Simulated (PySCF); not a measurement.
Homolysis of single bonds, series formyl-X. Gas-phase values, no solvent. One relaxed conformer stands for each flexible species; it need not be the lowest. Strings in code marks are SMILES.

These are PBE-D3(BJ)/def2-TZVP // PBE0-D3(BJ)/def2-TZVP run with PySCF values and carry that method's errors. 

```csv
species,highest occupied spin orbital (eV),dipole moment (D)
whole molecule (`O=CCC` (C–C–C–O torsion 126°)),–,–
radical fragment (`C[CH]C=O` (C–C–C–O torsion 180°)),-5.65,–
radical fragment (`C[O]`),-5.93,2.09
whole molecule (`CN(C)C=O` (C–N–C–O torsion 0°)),–,–
radical fragment (`[C]#N`),-9.42,1.15
whole molecule (`C(C=O)=O` (O–C–C–O torsion 180°)),–,–
whole molecule (`CSC=O` (C–S–C–O torsion 0°)),–,–
radical fragment (`[CH]=C`),-5.43,0.72
```
